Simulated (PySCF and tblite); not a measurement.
Results of a calculation; reference values are marked as such.
Stationary points of 3-chloropropanoic acid at B3LYP-D3(BJ)/def2-SVP, in Å:

Structure A

```
 1 O     1.155   -1.492   -0.548
 2 C     1.157   -0.363   -0.146
 3 O     2.322    0.328    0.089
 4 C    -0.088    0.408    0.237
 5 C    -1.358   -0.395    0.017
 6 Cl   -2.811    0.566    0.485
 7 H     2.557    0.878   -0.672
 8 H    -0.114    1.350   -0.336
 9 H     0.012    0.712    1.292
10 H    -1.475   -0.680   -1.037
11 H    -1.357   -1.312    0.619
```

Structure B

```
 1 O     1.092   -1.594   -0.186
 2 C     1.169   -0.443    0.146
 3 O     2.364    0.186    0.185
 4 C    -0.029    0.407    0.548
 5 C    -1.325   -0.381    0.472
 6 Cl   -2.724    0.650    0.952
 7 H     2.259    1.105    0.471
 8 H    -0.082    1.293   -0.109
 9 H     0.124    0.791    1.572
10 H    -1.510   -0.743   -0.547
11 H    -1.302   -1.248    1.143
```

Structure C

```
 1 O     1.204   -1.275   -0.275
 2 C     1.120   -0.163    0.186
 3 O     2.184    0.644    0.353
 4 C    -0.161    0.496    0.642
 5 C    -1.357   -0.425    0.472
 6 Cl   -2.870    0.395    1.011
 7 H     2.963    0.152    0.039
 8 H    -0.298    1.429    0.071
 9 H    -0.044    0.804    1.693
10 H    -1.492   -0.715   -0.577
11 H    -1.245   -1.339    1.067
```

Level: PBE0/pcSseg-1 + D3(BJ) on B3LYP-D3(BJ)/def2-SVP stationary points, with GFN2-xTB thermal terms.

Q: Which structure is a saddle point, and along which motion?

A: A: one imaginary mode (597i cm⁻¹ at GFN2-xTB, mostly on H7, O3), along the rotation about the C2–O3 bond (torsion O1–C2–O3–H from 0° to 180°, rising).

Q: Give their symmetry and energies above the lowest.

A: A C1, 13.5 kcal/mol; B Cs, 5.9 kcal/mol; C Cs, 0.0 kcal/mol.

Run time: the calculation behind this (11 atoms in its input) needed 2 min on one thread of Arm Neoverse V1, with a peak memory of 0.68 GiB. The host was shared, so the time is rough.
